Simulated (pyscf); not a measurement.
Three-body step, methyl bonding to water's oxygen as a hydrogen of the water passes to O₂: CH₃• + O=O [triplet] + H₂O → H₃C–OH + •O–OH

Gas phase, doublet surface, charge 0. Bonds broken: O7–H8. Bonds formed: C1–O7, O3–H8. Structures and frequencies: ωB97X-D3(BJ)/def2-SVP in PySCF.

Transition state (Å):

```xyz
9

C     -0.8148    -0.5033    -0.1878
O      1.2711     0.1701     0.2785
O      1.3810     0.8959     1.3106
H     -1.9054    -0.4403    -0.1927
H     -0.3367    -0.2531    -1.1369
H     -0.4184    -1.3864     0.3140
O     -1.0804     0.8723     1.2577
H     -0.0908     0.9988     1.5058
H     -1.3008     1.6721     0.7605
```

One imaginary mode, 865i cm⁻¹; descent along it reached the two sides named, in the forms told below.

| bond | change | reactant side (Å) | saddle | product side |
|---|---|---|---|---|
| O7–H8 | breaks | 0.965 | 1.028 | 1.732 |
| C1–O7 | forms | 3.2 | 2.013 | 1.425 |
| O3–H8 | forms | 2.6 | 1.488 | 1.004 |

Electronic energies relative to the separated reactants (kJ/mol):

| level | barrier | reaction energy | reverse barrier |
|---|---|---|---|
| ωB97X-D3(BJ)/def2-TZVP | 112.5 | -115.8 | 228.3 |
| PBE/def2-TZVP | 37.5 | -115.9 | 153.4 |
| r²SCAN/def2-TZVP | 78.5 | -89.5 | 168.0 |
| B3LYP-D3(BJ)/def2-TZVP | 79.2 | -108.8 | 188.0 |
| PBE0-D3(BJ)/def2-TZVP | 92.6 | -113.1 | 205.7 |
| M06-2X/def2-TZVP | 111.5 | -120.8 | 232.3 |
| ωB97M-D3(BJ)/def2-TZVP | 102.5 | -119.0 | 221.5 |
| HF/def2-TZVP | 306.3 | -36.7 | 343.0 |

With ωB97M-D3(BJ)/def2-TZVP energies and thermal terms (ideal gas, 1 atm, RRHO with modes under 100 cm⁻¹ raised to 100, one conformer, R ln 2 for rigid chiral ones), in kJ/mol:

```tsv
T (K)	ΔH‡	ΔG‡	ΔH	ΔG
298	115.9	195.5	-98.2	-61.5
600	115.1	276.9	-102.5	-22.2
900	118.8	357.1	-102.7	+18.1
1200	124.2	435.7	-100.9	+58.1
```

On the product side the descent ends in a bound adduct (not fully relaxed), 41.9 kJ/mol under the separated species and 270.2 kJ/mol under the saddle at ωB97X-D3(BJ)/def2-TZVP. On the doublet surface CH₃• and O₂ also combine without a barrier to CH₃OO•, which lies well below them; the barriers above count from the separated species, and from CH₃OO• + H₂O they would be higher. This is the saddle that the search found; another between the same sides may lie lower. An unrestricted DFT solution here is markedly spin-contaminated.
